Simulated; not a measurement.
The gradient vanishes at this geometry of ClF3.

```xyz
4

Cl     0.0000     0.0000     0.0000
F      1.7623     0.0000     0.0000
F     -0.8812     1.5262     0.0000
F     -0.8812    -1.5262     0.0000
```
Charge 0, spin multiplicity 1.

Minimum or saddle, according to PBE/def2-TZVP, restricted?

Saddle of order 2, 75i, 75i cm⁻¹. Harmonic wavenumbers (cm⁻¹): 75i, 75i, 396, 530, 557, 557. The lowest imaginary mode moves mainly F4, F3, F2. Stepping along it and relaxing lowers the energy by 0.24 kJ/mol: the bonds are kept, in a shape that is trigonal planar (that point against this one: sorted bond angles differing by up to 10°), and the point group is then C2v (first-order saddle, 124i cm⁻¹). Further pushes lead 48.3 kJ/mol lower still, to a minimum (same bonds, T-shaped; C2v).
